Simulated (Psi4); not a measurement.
# C3H4F2 (SMILES F/C=C\CF) at HSE06/6-31G(d) (spherical functions)

What is the vertical singlet–triplet gap of C3H4F2 at HSE06/6-31G* (spherical functions)? 

The calculation is run with Psi4 1.11.

1 further run of the same task is left out (set aside as unsound or not needed).

## 1. Starting point

The species is C3H4F2 (9 atoms), meant as a singlet with charge 0. SMILES: `F/C=C\CF`. The coordinates come from a PBE0-D4/def2-TZVP relaxation. This is one conformer, not always the lowest.

Bond lengths: F1–C2 1.336 Å, C2–C3 1.320 Å, C3–C4 1.485 Å, C4–F5 1.387 Å, C2–H6 1.084 Å, C3–H7 1.084 Å, C4–H8 1.095 Å, C4–H9 1.091 Å. Some angles: F1–C2–C3 122.6°, C2–C3–C4 124.9°, C3–C4–F5 109.9°, F1–C2–H6 112.2°, C3–C2–H6 125.2°, C2–C3–H7 117.2°, C4–C3–H7 117.9°, C3–C4–H8 111.0°, C3–C4–H9 111.5°, F5–C4–H8 107.0°.

## 2. Energy and gradient at HSE06/6-31G(d) (spherical functions)

job.json reads:

```json
{
 "schema_name": "qcschema_input",
 "schema_version": 1,
 "molecule": {
  "schema_name": "qcschema_molecule",
  "schema_version": 2,
  "symbols": ["F", "C", "C", "C", "F", "H", "H", "H", "H"],
  "geometry": [-3.34727188, 1.31562733, -1.4441287, -1.43014473, -0.15835905, -2.17091737, 0.51003708, -0.67160866, -0.68842723, 0.83053463, 0.29328549, 1.92638681, 3.1305203, 1.53332378, 2.14238251, -1.67977755, -0.86681737, -4.07595028, 1.96985051, -1.89218277, -1.44677432, 0.84999881, -1.25988041, 3.29322572, -0.66631743, 1.61911734, 2.43188855],
  "molecular_charge": 0,
  "molecular_multiplicity": 1,
  "fix_symmetry": "c1"
 },
 "driver": "gradient",
 "model": {
  "method": "hse06",
  "basis": "6-31G*"
 },
 "keywords": {
  "puream": true,
  "e_convergence": 1e-09,
  "d_convergence": 1e-08,
  "scf_type": "pk",
  "dft_radial_points": 99,
  "dft_spherical_points": 590
 }
}
```

On the command line:

```
$ psi4 --qcschema job.json -n 1 --memory 2200MB
```

stdout:

```text
[...]
  Running in c1 symmetry.
[...]
  Nuclear repulsion =  168.442552202306160
[...]
  Multiplicity = 1
[...]
  Nalpha       = 20
  Nbeta        = 20
[...]
    Number of basis functions: 78
[...]
   @RKS iter   1:  -315.89863203971237   -3.21210e-01   7.04167e-03 ADIIS/DIIS
[...]
   @RKS iter  11:  -316.05441780166416    2.64322e-11   9.28108e-09 DIIS
[...]
    Orbital Energies [Eh]
    ---------------------
    Doubly Occupied:
       1A    -24.781746     2A    -24.732521     3A    -10.304903
       4A    -10.287647     5A    -10.223109     6A     -1.244957
       7A     -1.189459     8A     -0.809369     9A     -0.699071
      10A     -0.596595    11A     -0.538971    12A     -0.509640
      13A     -0.485171    14A     -0.464739    15A     -0.461356
      16A     -0.420973    17A     -0.383112    18A     -0.332658
      19A     -0.331107    20A     -0.261502
[...]
  @RKS Final Energy:  -316.05441780166416
   => Energetics <=
    Nuclear Repulsion Energy =            168.4425522023061603
    One-Electron Energy =                -769.4492804245788875
    Two-Electron Energy =                 314.7219381807298646
    DFT Exchange-Correlation Energy =     -29.7696277601212884
    Empirical Dispersion Energy =           0.0000000000000000
    VV10 Nonlocal Energy =                  0.0000000000000000
    Total Energy =                       -316.0544178016641581
[...]
 Multipole Moments:
 ------------------------------------------------------------------------------------
     Multipole            Electronic (a.u.)      Nuclear  (a.u.)        Total (a.u.)
 ------------------------------------------------------------------------------------
 L = 1.  Multiply by 2.5417464519 to convert [e a0] to [Debye]
 Dipole X            :         -0.6729931            0.4028085           -0.2701846
 Dipole Y            :          2.5767080           -3.1846751           -0.6079671
 Dipole Z            :         -0.0194290           -0.2769026           -0.2963316
 Magnitude           :                                                    0.7283104
[...]
  -Total Gradient:
     Atom            X                  Y                   Z
    ------   -----------------  -----------------  -----------------
       1        0.002804031631    -0.001917666591    -0.000982515906
       2        0.003747217402    -0.000850062419     0.003345632626
       3       -0.004356288525     0.002500361768    -0.001450606946
       4       -0.003270039614    -0.002274912574    -0.001310646761
       5       -0.000862549953     0.000016824560     0.000157391358
       6        0.000110860889     0.000544776919     0.001427076113
       7       -0.001590817685     0.000788922297    -0.000088719621
       8        0.001118398401     0.001310836209    -0.001079381668
       9        0.002286815710    -0.000106471462    -0.000006184200
[...]
```

Wall time 86 s (1 thread of AMD EPYC 7R43 (Zen 3), shared host); peak memory 1.3 GiB.

## 3. The triplet: the energy at UHSE06/6-31G(d) (spherical functions)

run.py reads:

```python
import psi4

psi4.set_memory('2200 MB')
psi4.set_num_threads(1)
psi4.set_output_file('run.log', False)

molecule = psi4.geometry("""
0 3
F     -3.34727188     1.31562733    -1.44412870
C     -1.43014473    -0.15835905    -2.17091737
C      0.51003708    -0.67160866    -0.68842723
C      0.83053463     0.29328549     1.92638681
F      3.13052030     1.53332378     2.14238251
H     -1.67977755    -0.86681737    -4.07595028
H      1.96985051    -1.89218277    -1.44677432
H      0.84999881    -1.25988041     3.29322572
H     -0.66631743     1.61911734     2.43188855
units bohr
symmetry c1
""")

psi4.set_options({
    'basis': '6-31G*',
    'reference': 'uks',
    'puream': True,
    'e_convergence': 1e-09,
    'd_convergence': 1e-08,
    'scf_type': 'pk',
    'dft_radial_points': 99,
    'dft_spherical_points': 590,
    'maxiter': 100,
})

energy_value, wavefunction = psi4.energy("hse06", return_wfn=True)
psi4.oeprop(wavefunction, "MAYER_INDICES", "LOWDIN_CHARGES", "MULLIKEN_CHARGES", title="HSE06")
print(f'total energy {energy_value:.8f} hartree = {energy_value * 27.211386:.5f} eV')
```

On the command line:

```
$ python run.py
```

run.log:

```text
[...]
  Running in c1 symmetry.
[...]
  Nuclear repulsion =  168.442552202306160
[...]
  Multiplicity = 3
[...]
  Nalpha       = 21
  Nbeta        = 19
[...]
    Number of basis functions: 78
[...]
   @UKS iter   1:  -315.72416583836622   -1.46743e-01   6.89345e-03 ADIIS/DIIS
[...]
   @UKS iter  14:  -315.89190863916275   -3.29692e-12   8.74035e-09 DIIS
[...]
   @S^2 Observed:                2.007868456E+00
[...]
    Orbital Energies [Eh]
    ---------------------
    Alpha Occupied:
       1A    -24.789199     2A    -24.730359     3A    -10.287631
       4A    -10.282757     5A    -10.235157     6A     -1.250529
       7A     -1.189639     8A     -0.840017     9A     -0.707785
      10A     -0.605132    11A     -0.542721    12A     -0.515661
      13A     -0.499776    14A     -0.478386    15A     -0.467451
      16A     -0.426957    17A     -0.388123    18A     -0.342578
      19A     -0.334593    20A     -0.315795    21A     -0.099516
    Alpha Virtual:
      22A      0.092464    23A      0.108171    24A      0.141496
      25A      0.157952    26A      0.159707    27A      0.178773
[...]
  @UKS Final Energy:  -315.89190863916275
   => Energetics <=
    Nuclear Repulsion Energy =            168.4425522023061603
    One-Electron Energy =                -769.2365551566666682
    Two-Electron Energy =                 314.7146796523989565
    DFT Exchange-Correlation Energy =     -29.8125853372012095
    Empirical Dispersion Energy =           0.0000000000000000
    VV10 Nonlocal Energy =                  0.0000000000000000
    Total Energy =                       -315.8919086391627502
[...]
 Multipole Moments:
 ------------------------------------------------------------------------------------
     Multipole            Electronic (a.u.)      Nuclear  (a.u.)        Total (a.u.)
 ------------------------------------------------------------------------------------
 L = 1.  Multiply by 2.5417464519 to convert [e a0] to [Debye]
 Dipole X            :         -0.6248056            0.4028085           -0.2219971
 Dipole Y            :          2.5651780           -3.1846751           -0.6194971
 Dipole Z            :          0.0377144           -0.2769026           -0.2391882
 Magnitude           :                                                    0.7001931
[...]
  Mulliken Charges: (a.u.)
   Center  Symbol    Alpha    Beta     Spin     Total
       1     F     4.68672  4.58600  0.10072 -0.27272
       2     C     3.41462  2.46129  0.95333  0.12410
       3     C     3.61971  2.58616  1.03355 -0.20587
       4     C     2.98107  3.02627 -0.04520 -0.00735
       5     F     4.69136  4.65270  0.03866 -0.34405
       6     H     0.38437  0.45046 -0.06609  0.16518
       7     H     0.37163  0.42878 -0.05715  0.19959
       8     H     0.43678  0.39818  0.03861  0.16504
       9     H     0.41374  0.41018  0.00356  0.17609
   Total alpha = 21.00000, Total beta = 19.00000, Total charge = -0.00000
[...]
```

The script printed:

```text
total energy -315.89190864 hartree = -8595.85666 eV
```

Run time: 1.8 min. Hardware: 1 thread of AMD EPYC 7R43 (Zen 3), shared host; peak memory 1.3 GiB.

## 4. Results

At HSE06/6-31G* (spherical functions):

| quantity | value |
| --- | --- |
| singlet: total energy | -316.05442 Eh |
| singlet: dipole moment | 1.85 D |
| singlet: HOMO energy | -7.12 eV |
| singlet: LUMO energy | 0.02 eV |
| singlet: HOMO–LUMO gap | 7.13 eV |
| singlet: largest force on an atom | 0.269 eV/Å |
| triplet: total energy | -315.89191 Eh |
| triplet: dipole moment | 1.78 D |
| triplet: HOMO energy (highest over α and β) | -2.71 eV |
| triplet: ⟨S²⟩ | 2.008 |
| vertical energy of the triplet above the singlet | 4.422 eV |

What this shows: At this shape the triplet lies 4.42 eV (102 kcal/mol) above the singlet. The largest force (singlet) is 0.27 eV/Å: the shape isn't a stationary point for this species at this level. Mulliken charges (triplet) run from -0.34 on F5 to +0.20 on H7.
